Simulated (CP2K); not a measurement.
**Two attempts at NF3 (SMILES FN(F)F)**

Wanted: the energy of NF3, B3LYP-D3(BJ)/TZVP-MOLOPT-PBE0-GTH (core potential, admm exchange DEFAULT, admm type typed, ngrids 5, three body dispersion yes).

The calculation is run with CP2K 2026.2.

3 further runs of the same task are left out: 3 set aside as unsound or not needed. Runs told in other sessions of the task aren't counted.

## 1. The system as given

The species is NF3 (4 atoms), meant as a singlet with charge 0. SMILES: `FN(F)F`. Geometry: relaxed at PBE0-D4/def2-TZVP.

Bond lengths: F1–N2 1.360 Å, N2–F3 1.360 Å, N2–F4 1.360 Å. Angles: F1–N2–F3 102.1°, F1–N2–F4 102.1°, F3–N2–F4 102.1°.

## 2. The input as first written

The input, molecule.xyz:

```xyz
4

F      0.614010     0.000340     1.066930
N      0.353420    -0.074150    -0.266250
F     -0.636280    -1.006490    -0.312240
F     -0.331150     1.080310    -0.488440
```

The input, qs.inp:

```
&GLOBAL
    PROJECT_NAME qs
    RUN_TYPE ENERGY
    PRINT_LEVEL MEDIUM
&END

&FORCE_EVAL
    METHOD QS
    &DFT
        BASIS_SET_FILE_NAME BASIS_MOLOPT_UZH
        BASIS_SET_FILE_NAME BASIS_ADMM_UZH
        POTENTIAL_FILE_NAME POTENTIAL_UZH
        CHARGE 0
        MULTIPLICITY 1
        &QS
            METHOD PM7
            EPS_DEFAULT 1.0E-10
        &END
        &MGRID
            CUTOFF 450
            REL_CUTOFF 60
            NGRIDS 5
        &END
        &POISSON
            PERIODIC NONE
            POISSON_SOLVER WAVELET
        &END
        ! self-consistent field
        &SCF
            SCF_GUESS ATOMIC
            EPS_SCF 1.0E-06
            MAX_SCF 50
            &OT ON
                MINIMIZER DIIS
                PRECONDITIONER FULL_SINGLE_INVERSE
            &END
            &OUTER_SCF
                EPS_SCF 1.0E-06
                MAX_SCF 10
            &END
        &END
        &XC
            &XC_FUNCTIONAL
                &HYB_GGA_XC_B3LYP
                &END
            &END
            ! exact exchange
            &HF
                FRACTION 0.2
                &SCREENING
                    EPS_SCHWARZ 1.0E-09
                    SCREEN_ON_INITIAL_P F
                &END
                &INTERACTION_POTENTIAL
                    POTENTIAL_TYPE COULOMB
                &END
                &MEMORY
                    MAX_MEMORY 1050
                &END
            &END
            &VDW_POTENTIAL
                POTENTIAL_TYPE PAIR_POTENTIAL
                &PAIR_POTENTIAL
                    TYPE DFTD3(BJ)
                    PARAMETER_FILE_NAME dftd3.dat
                    REFERENCE_FUNCTIONAL B3LYP
                    R_CUTOFF 15
                    CALCULATE_C9_TERM T
                &END
            &END
        &END
        &AUXILIARY_DENSITY_MATRIX_METHOD
            METHOD BASIS_PROJECTION
            ADMM_PURIFICATION_METHOD NONE
            EXCH_CORRECTION_FUNC DEFAULT
        &END
        ! extra output
        &PRINT
            &MOMENTS
                PERIODIC F
                REFERENCE COM
                MAX_MOMENT 1
            &END
            &MO_CUBES
                NLUMO 5
                NHOMO -1
                WRITE_CUBE F
            &END
            &HIRSHFELD OFF
            &END
        &END
    &END
    ! structure
    &SUBSYS
        &CELL
            ABC [angstrom] 9.1 9.1 9.1
            PERIODIC NONE
        &END
        &TOPOLOGY
            COORD_FILE_NAME molecule.xyz
            COORD_FILE_FORMAT XYZ
            &CENTER_COORDINATES
            &END
        &END
        &KIND F
            BASIS_SET ORB TZVP-MOLOPT-PBE0-GTH-q7
            BASIS_SET AUX_FIT admm-dz-q7
            POTENTIAL GTH-PBE0-q7
        &END
        &KIND N
            BASIS_SET ORB TZVP-MOLOPT-PBE0-GTH-q5
            BASIS_SET AUX_FIT admm-dz-q5
            POTENTIAL GTH-PBE0-q5
        &END
    &END
&END
```

Started as:

```sh
$ OMP_NUM_THREADS=1 cp2k.psmp -i qs.inp -o qs.out
```

The program printed:

```text
*******************************************************************************
 *   ___                                                                       *
 *  /   \                                                                      *
 * [ABORT]                                                                     *
 *  \___/                    invalid value for enumeration:PM7                 *
 *    |                                                                        *
 *  O/|                                                                        *
 * /| |                                                                        *
 * / \                                     input/input_enumeration_types.F:215 *
 *******************************************************************************

 ===== Routine Calling Stack =====

            6 val_create_parsing
            5 section_vals_parse
            4 section_vals_parse
            3 section_vals_parse
            2 section_vals_parse
            1 read_input

Program received signal SIGABRT: Process abort signal.
```

Wall time 0.22 s (1 thread of Arm Neoverse V1, shared host).

## 3. What went wrong

The input was rejected.

The telling line is `\___/                    invalid value for enumeration:PM7`. The cause is that the keyword for the method is given a word that it doesn't take.

## 4. Second attempt

molecule.xyz is that of step 2.

The input, run.inp:

```
&FORCE_EVAL
  METHOD Quickstep
  &DFT
    BASIS_SET_FILE_NAME BASIS_MOLOPT_UZH
    BASIS_SET_FILE_NAME BASIS_ADMM_UZH
    POTENTIAL_FILE_NAME POTENTIAL_UZH
    &QS
      METHOD GPW
      EPS_DEFAULT 1.0E-10
    &END QS
    &MGRID
      CUTOFF 450
      REL_CUTOFF 60
      NGRIDS 5
    &END MGRID
    &POISSON
      PERIODIC NONE
      POISSON_SOLVER WAVELET
    &END POISSON
    &SCF
      SCF_GUESS ATOMIC
      EPS_SCF 1.0E-06
      MAX_SCF 50
      &OT
        MINIMIZER DIIS
        PRECONDITIONER FULL_SINGLE_INVERSE
      &END OT
      &OUTER_SCF
        EPS_SCF 1.0E-06
        MAX_SCF 10
      &END OUTER_SCF
    &END SCF
    &XC
      &XC_FUNCTIONAL
        &HYB_GGA_XC_B3LYP
        &END HYB_GGA_XC_B3LYP
      &END XC_FUNCTIONAL
      &HF
        FRACTION 0.2
        &SCREENING
          EPS_SCHWARZ 1.0E-09
        &END SCREENING
        &MEMORY
          MAX_MEMORY 1050
        &END MEMORY
      &END HF
      &VDW_POTENTIAL
        POTENTIAL_TYPE PAIR_POTENTIAL
        &PAIR_POTENTIAL
          TYPE DFTD3(BJ)
          PARAMETER_FILE_NAME dftd3.dat
          REFERENCE_FUNCTIONAL B3LYP
          R_CUTOFF 15
          CALCULATE_C9_TERM T
        &END PAIR_POTENTIAL
      &END VDW_POTENTIAL
    &END XC
    &AUXILIARY_DENSITY_MATRIX_METHOD
      METHOD BASIS_PROJECTION
      ADMM_PURIFICATION_METHOD NONE
      EXCH_CORRECTION_FUNC DEFAULT
    &END AUXILIARY_DENSITY_MATRIX_METHOD
    &PRINT
      &MOMENTS
        PERIODIC F
        REFERENCE COM
        MAX_MOMENT 1
      &END MOMENTS
      &MO_CUBES
        NLUMO 5
        NHOMO -1
        WRITE_CUBE F
      &END MO_CUBES
      &HIRSHFELD OFF
      &END HIRSHFELD
    &END PRINT
  &END DFT
  &SUBSYS
    &CELL
      ABC 9.1 9.1 9.1
      PERIODIC NONE
    &END CELL
    &TOPOLOGY
      COORD_FILE_NAME molecule.xyz
      COORD_FILE_FORMAT XYZ
      &CENTER_COORDINATES
      &END CENTER_COORDINATES
    &END TOPOLOGY
    &KIND F
      BASIS_SET ORB TZVP-MOLOPT-PBE0-GTH-q7
      BASIS_SET AUX_FIT admm-dz-q7
      POTENTIAL GTH-PBE0-q7
    &END KIND
    &KIND N
      BASIS_SET ORB TZVP-MOLOPT-PBE0-GTH-q5
      BASIS_SET AUX_FIT admm-dz-q5
      POTENTIAL GTH-PBE0-q5
    &END KIND
  &END SUBSYS
&END FORCE_EVAL
&GLOBAL
  PROJECT run
  RUN_TYPE ENERGY
  PRINT_LEVEL MEDIUM
&END GLOBAL
```

Started as:

```sh
$ OMP_NUM_THREADS=1 cp2k.psmp run.inp > run.out
```

The program printed:

```text
CP2K| version string:                                       CP2K version 2026.2
[...]
 GLOBAL| Method name                                                        CP2K
[...]
 GLOBAL| Run type                                                         ENERGY
[...]
 DFT| Spin restricted Kohn-Sham (RKS) calculation                            RKS
 DFT| Multiplicity                                                             1
[...]
 DFT| Charge                                                                   0
[...]
 FUNCTIONAL| HYB_GGA_XC_B3LYP:
[...]
 QS| Method:                                                                 GPW
[...]
 QS| Density cutoff [a.u.]:                                                225.0
[...]
 QS| Relative density cutoff [a.u.]:                                        30.0
[...]
                             - Atoms:                                          4
[...]
                             - Spherical basis functions:                     68
[...]
 Number of electrons:                                                         26
[...]
     1 OT DIIS     0.80E-01    3.4     0.18972141       -80.1191896694 -8.01E+01
[...]
     3 OT DIIS     0.80E-01    2.8     0.00000091       -82.4254668941 -3.76E-10
  *** SCF run converged in     3 steps ***
[...]
  Overlap energy of the core charge distribution:               0.00000000001480
  Self energy of the core charge distribution:               -221.61218459399024
  Core Hamiltonian energy:                                     61.35699261932865
  Hartree energy:                                              94.13191904743260
  Exchange-correlation energy:                                -13.59973283012461
  Hartree-Fock Exchange energy:                                -2.70056575660038
  Dispersion energy:                                           -0.00189538018518
  Total energy:                                               -82.42546689412434
[...]
                     Mulliken Population Analysis
 #  Atom  Element  Kind  Atomic population                           Net charge
       1     F        1          7.104205                             -0.104205
       2     N        2          4.687348                              0.312652
       3     F        1          7.104532                             -0.104532
       4     F        1          7.103915                             -0.103915
 # Total charge                             26.000000                 -0.000000
[...]
  Dipole moment [Debye]
    X=  0.1173726E+00 Y= -0.2324068E-01 Z= -0.8955267E-01  Total=      0.1494528
[...]
 HOMO - LUMO gap [eV] :    9.747458
 ENERGY| Total FORCE_EVAL ( QS ) energy [hartree]            -82.425466894124341
[...]
```

Run time: 2.5 min. Hardware: 1 thread of Arm Neoverse V1, shared host; peak memory 0.86 GiB.

## 5. Outcome

Level: B3LYP-D3(BJ)/TZVP-MOLOPT-PBE0-GTH (core potential, admm exchange DEFAULT, admm type typed, ngrids 5, three body dispersion yes).

| quantity | value |
| --- | --- |
| total energy | -82.42547 Eh |
| dipole moment | 0.15 D |
| HOMO energy | -9.92 eV |
| LUMO energy | -0.17 eV |
| HOMO–LUMO gap | 9.75 eV |
| dispersion energy | -4.98 kJ/mol |
